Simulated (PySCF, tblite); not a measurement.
Isomers of C5H9O (doublet state), one GFN2-xTB conformer each. Single-point energies are computed at B3LYP/pcH-1 (PySCF, gas phase, no added dispersion term), electronic only. GFN2-xTB treats the open shell by occupation alone, and not every SCF solution was tested for stability.

```json
{"SMILES": "[CH2][C@H](C)OC=C", "GFN2-xTB relative energy (kcal/mol)": "25.1"}
{"SMILES": "CCC[CH]C=O", "GFN2-xTB relative energy (kcal/mol)": "0.0"}
```

Conformers: `[CH2:1][C@H:2]([CH3:3])[O:4][CH:5]=[CH2:6]` (doublet state) with H–C1–C2–C3 -49° and 128°, C1–C2–O4–C5 -159°, C2–O4–C5–C6 1°; `[CH3:1][CH2:2][CH2:3][CH:4][CH:5]=[O:6]` (doublet state) with C1–C2–C3–C4 178°, C2–C3–C4–C5 143°, C3–C4–C5–O6 -3°.

What does B3LYP/pcH-1 give for the same structures?

```json
{"SMILES": "CCC[CH]C=O", "B3LYP/pcH-1 E (Eh)": "-271.14931", "B3LYP/pcH-1 (kcal/mol)": "0.0", "GFN2-xTB (kcal/mol)": "0.0", "point group": "C1"}
{"SMILES": "[CH2][C@H](C)OC=C", "B3LYP/pcH-1 E (Eh)": "-271.10155", "B3LYP/pcH-1 (kcal/mol)": "30.0", "GFN2-xTB (kcal/mol)": "25.1", "point group": "C1"}
```

Both levels put the same isomer lowest. 

What happens when harmonic zero-point energies from GFN2-xTB frequencies are added?

| SMILES | ZPE (kcal/mol) | electronic (kcal/mol) | with ZPE (kcal/mol) |
| --- | --- | --- | --- |
| CCC[CH]C=O | 78.8 | 0.0 | 0.0 |
| [CH2][C@H](C)OC=C | 77.1 | 30.0 | 28.2 |

The zero-point energies span 1.7 kcal/mol. The order is unchanged.

Wall-clock times with 15 atoms in the input: PySCF (2 runs), 42 to 69 s each. They ran on one thread of Arm Neoverse N1 or Arm Neoverse V2. The times give a sense of scale. The hosts were shared, so the times are rough.
